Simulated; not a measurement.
in.yaml

```yaml
crystal:
  periodic: [false, false, false]
  atoms:
    - {symbol: P, position_ang: [0.000000, 0.000000, -1.596600]}
    - {symbol: N, position_ang: [0.000000, 0.000000, -0.006400]}
    - {symbol: Si, position_ang: [0.000000, 0.000000, 1.603000]}
basis:
  gaussian: {orbitals: STO-3G}
total_charge: 1
magnetization: {spin_polarized: true, initial_magnetization: 3}
correlation: {method: bccd, electrons: outside_noble_gas}
output: {forces: true}
```

```sh
$ dft run in.yaml --threads 1 --pin off --events-out ev --progress --plain --max-ram 2393MiB
```

Log:

```
254 factors; integrals over basis functions are off by at most 1.9e-5 eV
mean field evaluation 1: about -18385.6060 eV, gradient 2.8e1 eV
mean field evaluation 2: about -18385.6549 eV, gradient 2.8e1 eV
mean field evaluation 4: about -18393.2512 eV, gradient 4.3e0 eV
mean field evaluation 8: about -18393.9747 eV, gradient 2.6e0 eV
mean field evaluation 16: about -18395.3323 eV, gradient 3.6e-5 eV
mean field evaluation 32: about -18395.3323 eV, gradient 2.1e-6 eV
mean field evaluation 64: about -18388.9423 eV, gradient 7.1e0 eV
mean field evaluation 96: about -18393.6106 eV, gradient 5.3e0 eV
mean field evaluation 128: about -18394.5417 eV, gradient 8.8e-1 eV
mean field evaluation 160: about -18394.6136 eV, gradient 6.1e-1 eV
...
mean field -18395.33234840 eV, -676.0159949997 hartree, gradient 1.1e-6 eV, S^2 4.501271; 8 other end points of the search recorded, 0 dependent functions left out
determinant -18395.33234840 eV, -676.0159949997 hartree, with singles and doubles -18398.94593399 eV, -676.1487918208 hartree
determinant -18394.66952240 eV, -675.9916365935 hartree, with singles and doubles -18397.51936390 eV, -676.0963663366 hartree
determinant -18392.31999536 eV, -675.9052930674 hartree, with singles and doubles -18398.95472362 eV, -676.1491148337 hartree
determinant -18392.14584857 eV, -675.8988932906 hartree, with singles and doubles -18394.96392445 eV, -676.0024556693 hartree
determinant -18391.79428572 eV, -675.8859735942 hartree, with singles and doubles -18395.22885077 eV, -676.0121915317 hartree
determinant -18395.33234840 eV, -676.0159949997 hartree, with singles and doubles -18398.96984972 eV, -676.1496707076 hartree
determinant -18394.66952240 eV, -675.9916365935 hartree, with singles and doubles -18397.52614836 eV, -676.0966156612 hartree
determinant -18392.31999536 eV, -675.9052930674 hartree, with singles and doubles -18398.66736077 eV, -676.1385544437 hartree
determinant -18392.14584857 eV, -675.8988932906 hartree, with singles and doubles -18394.95508912 eV, -676.0021309766 hartree
determinant -18391.79428572 eV, -675.8859735942 hartree, with singles and doubles -18395.23286857 eV, -676.0123391831 hartree
11 core orbitals not correlated: weight in the atoms' cores, before any rotation towards them, 1.000 or more for the frozen orbitals, at most 0.000 for the correlated occupied ones
reference -18395.33234840 eV, -676.0159949997 hartree; 8, 5 occupied and 4, 7 virtual orbitals, 254 factors
second order -2.40434060 eV of doubles, -0.00000000 eV of singles
...
cycle   8  -3.54652966 eV  change    3.5e-4 eV  update   4.6e-4
cycle   9  -3.54626303 eV  change    2.7e-4 eV  update   2.5e-4
cycle  10  -3.54606384 eV  change    2.0e-4 eV  update   1.3e-4
cycle  11  -3.54600954 eV  change    5.4e-5 eV  update   7.0e-5
cycle  12  -3.54599276 eV  change    1.7e-5 eV  update   4.1e-5
cycle  13  -3.54601091 eV  change   -1.8e-5 eV  update   2.1e-5
cycle  14  -3.54600750 eV  change    3.4e-6 eV  update   8.5e-6
cycle  15  -3.54600605 eV  change    1.5e-6 eV  update   4.6e-6
cycle  16  -3.54600166 eV  change    4.4e-6 eV  update   2.3e-6
cycle  17  -3.54600284 eV  change   -1.2e-6 eV  update   1.2e-6
WARN: the results are in doubt because among natural orbitals full CI differs from the method by -0.151 eV
the calculation of the forces begins
Total energy: -18398.87835124 eV, -676.1463082005 hartree
Atom 0 at     0.000000     0.000000    -1.596600 Å, force    -0.000000     0.000000    -0.325150 eV/Å
Atom 1 at     0.000000     0.000000    -0.006400 Å, force     0.000000    -0.000000    -0.163239 eV/Å
Atom 2 at     0.000000     0.000000     1.603000 Å, force     0.000000     0.000000     0.488389 eV/Å
Dipole moment:     0.000000     0.000000     0.528120 e Å
In doubt: among natural orbitals full CI differs from the method by -0.151 eV
```

Forces (eV/Å):
```
P    0.000  0.000 -0.325
N    0.000  0.000 -0.163
Si   0.000  0.000  0.488
```

The singles that turn the determinant into the Brueckner one have T1 = 0.082.

Ran on 1 thread of Arm Neoverse V1, shared host: 2 s wall, 0.21 GiB peak host memory.
